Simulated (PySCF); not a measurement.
Isomers of C3H8S, one conformer each; single-point electronic energies without zero-point terms and without any empirical dispersion term.

All values: wB97X-D/pcSseg-2 (PySCF, non-relativistic), each on one gas-phase PBE0-D3(BJ)/def2-TZVP geometry that isn't relaxed in the solvent. The solvent is an IEF-PCM continuum (cavity from Bondi-type radii × 1.2). Only the electrostatic response of the medium enters.

```csv
isomer,"relative energy, gas (kcal/mol)",dipole (D)
`CC(C)S`,0.0,1.76
`CCCS`,0.9,1.81
```

**Question.** How do the relative energies look in chloroform (ε = 4.711)?

**Answer.** 
```tsv
isomer	relative energy, solvent (kcal/mol)	E(solvent) − E(gas) (kcal/mol)	dipole in solvent (D)
`CC(C)S`	0.0	-2.3	2.22
`CCCS`	0.8	-2.3	2.22
```

The order is unchanged. Conformers: `[CH3:1][CH:2]([CH3:3])[SH:4]` with C1–C2–S4–H -63°; `[CH3:1][CH2:2][CH2:3][SH:4]` with C1–C2–C3–S4 -177°, C2–C3–S4–H -62°. The gains span 0.0 kcal/mol, the gas-phase energies 0.9 kcal/mol.

Timing: 4 timed runs behind this (wB97X-D/pcSseg-2 NMR shielding; inputs of 12 atoms) needed 54 to 68 s of wall time each, on one thread of Arm Neoverse N1. The hosts were shared, so the times are rough.
